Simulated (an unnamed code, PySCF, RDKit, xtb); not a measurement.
# CH2MgP−: from the formula to a structure, part 2 of 2

Task: start from the formula CH2MgP− (charge -1), draw up candidate structures, narrow them down in stages, and characterise the one that lies lowest at 1000 K.

xtb, the unnamed code and PySCF; isolated molecules. Earlier steps stand in the parts before.

## (12) Density, orbitals and dipole (PBE0/def2-TZVPD)

input.yaml

```yaml
crystal:
  periodic: [false, false, false]
  atoms:
    - {symbol: C, position_ang: [1.348238, 2.079670, -1.788128]}
    - {symbol: Mg, position_ang: [0.898460, 1.401399, 0.228862]}
    - {symbol: P, position_ang: [1.675031, 2.571304, -3.247672]}
    - {symbol: H, position_ang: [-0.623130, 1.973860, 0.954903]}
    - {symbol: H, position_ang: [2.085792, 0.324358, 1.003624]}
basis:
  gaussian:
    orbitals: def2-TZVPD
total_charge: -1
hamiltonian:
  xc: pbe0
output:
  forces: true
  orbitals: {seedname: orbitals}
```

Run with:

```
$ dft run input.yaml --threads 1 --pin off --max-ram 2610MiB --events-out events.jsonl --progress --plain --runs-dir runs
```

Output (excerpt; [...] marks lines left out):

```text
Warning: RAYON_NUM_THREADS=1 ignored (pool sized by the plan → 1); use --threads N
Functional definition: PBE0
  name "PBE0"
[...]
876 factors; their error is unknown
[...]
mean field -15794.66317663 eV, -580.4431657339 hartree, gradient 3.6e-5 eV, S^2 0.000000; 0 other end points of the search recorded, 0 dependent functions left out
[...]
reference -15794.66322025 eV, -580.4431673371 hartree; 18, 18 occupied and 115, 115 virtual orbitals, 876 factors
Total energy: -15794.66322025 eV, -580.4431673371 hartree
Atom 0 at     1.348238     2.079670    -1.788128 Å, force     0.089837     0.134895    -0.399434 eV/Å
Atom 1 at     0.898460     1.401399     0.228862 Å, force     0.010477     0.015772    -0.047054 eV/Å
Atom 2 at     1.675031     2.571304    -3.247672 Å, force    -0.091090    -0.136706     0.405334 eV/Å
Atom 3 at    -0.623130     1.973860     0.954903 Å, force    -0.024876     0.005414     0.020095 eV/Å
Atom 4 at     2.085792     0.324358     1.003624 Å, force     0.015652    -0.019374     0.021058 eV/Å
Dipole moment:     0.240703     0.362870    -1.078627 e Å
```

It took 7.8 s on 1 thread of Intel Xeon at 2.50GHz (Skylake/Cascade Lake), shared host.

## (13) Frequencies after a tight-binding relaxation (GFN2-xTB)

start.xyz

```xyz
5
c145a
C      1.348238     2.079670    -1.788128
Mg     0.898460     1.401399     0.228862
P      1.675031     2.571304    -3.247672
H     -0.623130     1.973860     0.954903
H      2.085792     0.324358     1.003624
```

Run with:

```
$ xtb start.xyz --gfn 2 --ohess tight --chrg -1
```

Output (excerpt; [...] marks lines left out):

```text
* xtb version 6.7.1
[...]
          :  # basis functions                  26          :
[...]
          :  # electrons                        14          :
[...]
          :  Hamiltonian                  GFN2-xTB          :
[...]
          :  net charge                         -1          :
          :  unpaired electrons                  0          :
[...]
   *** convergence criteria satisfied after 14 iterations ***
[...]
   *** GEOMETRY OPTIMIZATION CONVERGED AFTER 6 ITERATIONS ***
[...]
   *** convergence criteria satisfied after 3 iterations ***
[...]
         ::                     SUMMARY                     ::
         :::::::::::::::::::::::::::::::::::::::::::::::::::::
         :: total energy              -6.353424610645 Eh    ::
         :: gradient norm              0.000046490486 Eh/a0 ::
         :: HOMO-LUMO gap              3.249478040180 eV    ::
         ::.................................................::
         :: SCC energy                -6.420165031441 Eh    ::
         :: -> isotropic ES            0.141535035274 Eh    ::
         :: -> anisotropic ES          0.018326227148 Eh    ::
         :: -> anisotropic XC          0.002808528023 Eh    ::
         :: -> dispersion             -0.004466236153 Eh    ::
         :: repulsion energy           0.066740420797 Eh    ::
         :: add. restraining           0.000000000000 Eh    ::
         :: total charge              -1.000000000000 e     ::
         :::::::::::::::::::::::::::::::::::::::::::::::::::::
[...]
         7        2.0000           -0.1933055              -5.2601 (HOMO)
         8                         -0.0738894              -2.0106 (LUMO)
[...]
     #   Z          covCN         q      C6AA      α(0)
     1   6 C        1.714    -0.150    35.683     9.670
     2  12 Mg       2.466     0.359   107.809    24.208
Molecule has the following symmetry elements: (C2) 2*(sigma)
It seems to be the C2v point group
     3  15 P        0.943    -0.469   213.663    27.166
     4   1 H        0.833    -0.370    39.702     9.881
     5   1 H        0.833    -0.370    39.702     9.881
[...]
          | TOTAL ENERGY               -6.353424610637 Eh   |
          | TOTAL ENTHALPY             -6.334634051290 Eh   |
          | TOTAL FREE ENERGY          -6.369984880282 Eh   |
          | GRADIENT NORM               0.000046420840 Eh/α |
[...]
```

## (14) Electronic excitations (TD-CAM-B3LYP/def2-SVPD)

An in-house driver calls PySCF's response routines at TD-CAM-B3LYP/def2-SVPD; it has no typed input.

Output:

```text
coarse grid: 5576 points
cycle   1  E = -580.3792703712  dE = -1.838e-01  |g| = 3.263e-01  |ddm| = 2.422e+00
cycle   2  E = -580.3413610825  dE =  3.791e-02  |g| = 5.037e-01  |ddm| = 9.855e-01
cycle   3  E = -580.4213301370  dE = -7.997e-02  |g| = 8.151e-02  |ddm| = 5.401e-01
cycle   4  E = -580.4234704654  dE = -2.140e-03  |g| = 1.288e-02  |ddm| = 1.343e-01
cycle   5  E = -580.4235411399  dE = -7.067e-05  |g| = 2.119e-03  |ddm| = 3.956e-02
cycle   6  E = -580.4235443815  dE = -3.242e-06  |g| = 4.274e-04  |ddm| = 7.984e-03
final grid: 45408 points
cycle   7  E = -580.4865517023  dE = -3.602e-06  |g| = 4.774e-04  |ddm| = 1.403e-02
cycle   8  E = -580.4865517598  dE = -5.742e-08  |g| = 4.247e-04  |ddm| = 1.540e-03
cycle   9  E = -580.4865517997  dE = -3.995e-08  |g| = 2.530e-04  |ddm| = 7.231e-04
cycle  10  E = -580.4865518221  dE = -2.241e-08  |g| = 5.410e-05  |ddm| = 2.747e-04
cycle  11  E = -580.4865518249  dE = -2.728e-09  |g| = 1.471e-05  |ddm| = 1.213e-04
cycle  12  E = -580.4865518254  dE = -5.654e-10  |g| = 4.189e-06  |ddm| = 6.404e-05
converged SCF energy = -580.4865518254

Static polarisability (au): isotropic 81.034, principal 63.809 70.285 109.007

Singlet excitations
state   eV       nm        f      main configurations
  1   3.8916    318.6   0.00000   H-3->L+3 0.40, H->L 0.18, H-3->L 0.15
  2   4.2992    288.4   0.00000   H->L 0.45, H-2->L+4 0.35, H-2->L+2 0.15
  3   4.3331    286.1   0.00018   H-2->L+3 0.34, H-3->L+4 0.26, H-2->L 0.16
  4   4.4676    277.5   0.00000   H->L 0.29, H-2->L+4 0.25, H-3->L+3 0.17
  5   4.7706    259.9   0.02372   H-1->L 0.53, H-1->L+3 0.32, H-4->L+3 0.11
  6   5.0706    244.5   0.00034   H-1->L+4 0.34, H->L+1 0.29, H-1->L+2 0.19
  7   5.2292    237.1   0.00000   H->L+1 0.68, H-1->L+4 0.13, H-1->L+2 0.08
  8   5.3898    230.0   0.09882   H->L+2 0.84

Triplet excitations (Tamm-Dancoff, eV): 3.0568 3.4139 3.4536
```

The roots found:

| excited state | energy (eV) | strength |
| --- | --- | --- |
| 1 | 3.892 | 0.0000 |
| 2 | 4.299 | 0.0000 |
| 3 | 4.333 | 0.0002 |
| 4 | 4.468 | 0.0000 |
| 5 | 4.771 | 0.0237 |
| 6 | 5.071 | 0.0003 |
| 7 | 5.229 | 0.0000 |
| 8 | 5.390 | 0.0988 |

## (15) NMR shieldings (GIAO PBE0/pcSseg-1)

An in-house driver calls PySCF's response routines at GIAO PBE0/pcSseg-1; it has no typed input.

Output:

```text
coarse grid: 5576 points
cycle   1  E = -580.2963033001  dE = -9.303e-02  |g| = 4.396e-01  |ddm| = 2.274e+00
cycle   2  E = -580.0453636028  dE =  2.509e-01  |g| = 9.402e-01  |ddm| = 1.349e+00
cycle   3  E = -580.3576510822  dE = -3.123e-01  |g| = 1.465e-01  |ddm| = 1.093e+00
cycle   4  E = -580.3645280587  dE = -6.877e-03  |g| = 2.437e-02  |ddm| = 1.662e-01
cycle   5  E = -580.3646756639  dE = -1.476e-04  |g| = 3.346e-03  |ddm| = 3.398e-02
cycle   6  E = -580.3646797729  dE = -4.109e-06  |g| = 5.965e-04  |ddm| = 6.007e-03
final grid: 45408 points
cycle   7  E = -580.3845546890  dE = -2.921e-07  |g| = 5.500e-03  |ddm| = 9.997e-03
cycle   8  E = -580.3844976176  dE =  5.707e-05  |g| = 1.458e-02  |ddm| = 1.563e-02
cycle   9  E = -580.3845624217  dE = -6.480e-05  |g| = 1.078e-03  |ddm| = 1.288e-02
cycle  10  E = -580.3845626955  dE = -2.738e-07  |g| = 2.604e-05  |ddm| = 9.637e-04
cycle  11  E = -580.3845626957  dE = -1.924e-10  |g| = 1.200e-05  |ddm| = 7.182e-05
converged SCF energy = -580.3845626957

GIAO shielding tensors (ppm)
atom      isotropic    diamagn.    paramagn.     s11        s22        s33       span
  0 C     -134.691     270.727    -405.419   -353.327   -337.865    287.118    640.445
  1 Mg     457.899     710.361    -252.462    399.961    450.365    523.371    123.410
  2 P      112.565     972.660    -860.095   -300.972   -280.315    918.982   1219.954
  3 H       27.315      27.597      -0.281     25.412     25.652     30.882      5.470
  4 H       27.315      27.590      -0.275     25.411     25.653     30.881      5.470
```

Isotropic shieldings (absolute, not shifts):

| atoms | shielding (ppm) |
| --- | --- |
| C1 | -134.7 |
| Mg2 | 457.9 |
| P3 | 112.6 |
| H4 | 27.32 |
| H5 | 27.32 |

## (16) One electron fewer at the same geometry (PBE0/def2-TZVPD)

input.yaml

```yaml
crystal:
  periodic: [false, false, false]
  atoms:
    - symbol: C
      position_ang: [1.348238, 2.079670, -1.788128]
    - symbol: Mg
      position_ang: [0.898460, 1.401399, 0.228862]
    - symbol: P
      position_ang: [1.675031, 2.571304, -3.247672]
    - symbol: H
      position_ang: [-0.623130, 1.973860, 0.954903]
    - symbol: H
      position_ang: [2.085792, 0.324358, 1.003624]
basis:
  gaussian:
    orbitals: def2-TZVPD
hamiltonian:
  xc: {name: PBE0}
magnetization:
  spin_polarized: true
  initial_magnetization: 1
```

Run with:

```
$ dft run input.yaml --threads 1 --pin off --max-ram 2610MiB --events-out events.jsonl --progress --plain --runs-dir runs
```

Output:

```text
Warning: RAYON_NUM_THREADS=1 ignored (pool sized by the plan → 1); use --threads N
Functional definition: PBE0
  name "PBE0"
  parameter a = 0.25
  parameter kappa = 0.804
  parameter beta = 0.06672455060314922
  exchange = (1 - a)*pbe_x(kappa = kappa, mu = beta*pi^2/3) + a*exact_x
  correlation = pbe_c(beta = beta)
876 factors; their error is unknown
mean field evaluation 1: about -15781.5420 eV, gradient 4.2e1 eV
mean field evaluation 2: about -15738.2098 eV, gradient 7.7e1 eV
mean field evaluation 4: about -15790.2797 eV, gradient 7.3e0 eV
mean field evaluation 8: about -15790.6731 eV, gradient 1.9e-1 eV
mean field evaluation 16: about -15790.7474 eV, gradient 5.2e-3 eV
mean field evaluation 32: about -15790.6225 eV, gradient 1.3e0 eV
mean field -15790.74741246 eV, -580.2992640550 hartree, gradient 8.2e-6 eV, S^2 0.772582; 8 other end points of the search recorded, 0 dependent functions left out
reference -15790.74745922 eV, -580.2992657733 hartree; 18, 17 occupied and 115, 116 virtual orbitals, 876 factors
Total energy: -15790.74745922 eV, -580.2992657733 hartree
```

Run time: 53 s. Hardware: 1 thread of Intel Xeon at 2.50GHz (Skylake/Cascade Lake), shared host.

Difference from the parent: 3.92 eV.

## (17) The triplet at the same geometry (PBE0/def2-TZVPD)

input.yaml: that of step 16 with these lines changed.

```diff
@@ -14,8 +14,5 @@
 basis:
-  gaussian:
-    orbitals: def2-TZVPD
-hamiltonian:
-  xc: {name: PBE0}
-magnetization:
-  spin_polarized: true
-  initial_magnetization: 1
+  gaussian: {orbitals: def2-TZVPD}
+total_charge: -1
+magnetization: {spin_polarized: true, initial_magnetization: 2}
+hamiltonian: {xc: pbe0}
```

Run with:

```
$ dft run input.yaml --threads 1 --pin off --max-ram 2610MiB --events-out events.jsonl --progress --plain --runs-dir runs
```

Output:

```text
Warning: RAYON_NUM_THREADS=1 ignored (pool sized by the plan → 1); use --threads N
Functional definition: PBE0
  name "PBE0"
  parameter a = 0.25
  parameter kappa = 0.804
  parameter beta = 0.06672455060314922
  exchange = (1 - a)*pbe_x(kappa = kappa, mu = beta*pi^2/3) + a*exact_x
  correlation = pbe_c(beta = beta)
876 factors; their error is unknown
mean field evaluation 1: about -15789.1569 eV, gradient 1.5e1 eV
mean field evaluation 2: about -15782.1485 eV, gradient 3.0e1 eV
mean field evaluation 4: about -15790.6638 eV, gradient 6.0e0 eV
mean field evaluation 8: about -15790.9753 eV, gradient 2.6e-1 eV
mean field evaluation 16: about -15791.4055 eV, gradient 7.8e-1 eV
mean field evaluation 32: about -15791.5045 eV, gradient 1.8e-5 eV
mean field evaluation 64: about -15791.3084 eV, gradient 1.3e0 eV
mean field -15791.50446374 eV, -580.3270851762 hartree, gradient 8.6e-6 eV, S^2 2.011113; 7 other end points of the search recorded, 0 dependent functions left out
reference -15791.50450651 eV, -580.3270867481 hartree; 19, 17 occupied and 114, 116 virtual orbitals, 876 factors
Total energy: -15791.50450651 eV, -580.3270867481 hartree
```

Run time: 87 s. Hardware: 1 thread of Intel Xeon at 2.50GHz (Skylake/Cascade Lake), shared host.

It lies 3.16 eV above the singlet.

## (18) Stability of the closed-shell solution (PBE0/def2-SVP)

input.py

```python
from pyscf import gto, dft

molecule = gto.Mole()
molecule.atom = '''
C        1.348238       2.079670      -1.788128
Mg       0.898460       1.401399       0.228862
P        1.675031       2.571304      -3.247672
H       -0.623130       1.973860       0.954903
H        2.085792       0.324358       1.003624
'''
molecule.basis = 'def2-svp'
molecule.verbose = 3
molecule.max_memory = 1860
molecule.charge = -1
molecule.build()

ks = dft.RKS(molecule)
ks.xc = 'pbe0'
ks = ks.density_fit(auxbasis='def2-universal-jkfit')
ks.grids.level = 3
ks.max_cycle = 100
ks.kernel()
if not ks.converged:
    ks = ks.newton().run(ks.mo_coeff, ks.mo_occ)

energy = ks.e_tot
print('E = %.10f Eh' % energy)
mo_i, mo_e, stable_i, stable_e = ks.stability(internal=True, external=True, return_status=True)
print('stable: internal', stable_i, 'external', stable_e)
```

Run with:

```
$ OMP_NUM_THREADS=1 python input.py
```

Output:

```text
converged SCF energy = -580.206297216021
E = -580.2062972160 Eh
<class 'pyscf.df.df_jk.DFRKS'> wavefunction is stable in the internal stability analysis
<class 'pyscf.df.df_jk.DFRKS'> wavefunction is stable in the real -> complex stability analysis
<class 'pyscf.df.df_jk.DFRKS'> wavefunction is stable in the RHF/RKS -> UHF/UKS stability analysis
stable: internal True external True
```

## (19) Outcome

The summary covers parts 1 to 2.

```
                                                               quantity                                                                    value
                                                 lowest structure found                                             [MgH2][C][P] ‡, singlet, C2v
                                                          next finalist                        [CH2][P][Mg] ‡, singlet, 5.0 kcal/mol higher in G
                              share at equilibrium, among the finalists                                                                   92.6 %
                                                                 funnel  28 starts, 17 minima at GFN2-xTB, 6 screening runs, 3 relaxed, 2 ranked
      harmonic wavenumbers, lowest and highest (B3LYP-D3(BJ)/def2-SVPD)                                                         97 and 1388 cm⁻¹
                                    rotational constants, same geometry                                             3.324, 0.08096, 0.07903 cm⁻¹
                                          HOMO energy (PBE0/def2-TZVPD)                                                                 -2.02 eV
                                          LUMO energy (PBE0/def2-TZVPD)                                                                  2.74 eV
HOMO–LUMO gap (to an unbound level, set by the basis) (PBE0/def2-TZVPD)                                                                  4.76 eV
                             lowest excitation (TD-CAM-B3LYP/def2-SVPD)                                                      3.89 eV (f = 0.000)
                           strongest of the states computed, same level                                                      5.39 eV (f = 0.099)
                    lowest triplet excitation, same level, Tamm-Dancoff                                                                  3.06 eV
                                             vertical detachment energy                                                                  3.92 eV
                                          vertical triplet less singlet                                                                 +3.16 eV
```

What this shows: `[MgH2][C][P]` ‡ comes out lowest. The margin of 5.0 kcal/mol over the next finalist is beyond the usual error of the last level; it says nothing of structures that weren't ranked. The thermal terms turn the order: in electronic energy alone `[CH2][P][Mg]` ‡ is lowest. GFN2-xTB and HF/STO-3G already put its bonding pattern lowest among the structures in one piece; r2SCAN-D4/def2-SVPD, B3LYP-D3(BJ)/def2-SVPD, HF/def2-TZVPPD and MP2/def2-TZVPPD favour the singlet [CH2][P][Mg] ‡. In an anion, excitations above the detachment energy lie in the continuum and hang on the basis, so they needn't be bound states. Lowest found is not proven lowest: the search is finite, and each finalist counts with one conformer.

‡ marks the bonded skeleton alone, with all bonds drawn single: no Lewis structure was assigned that passes a check against the bond lengths.
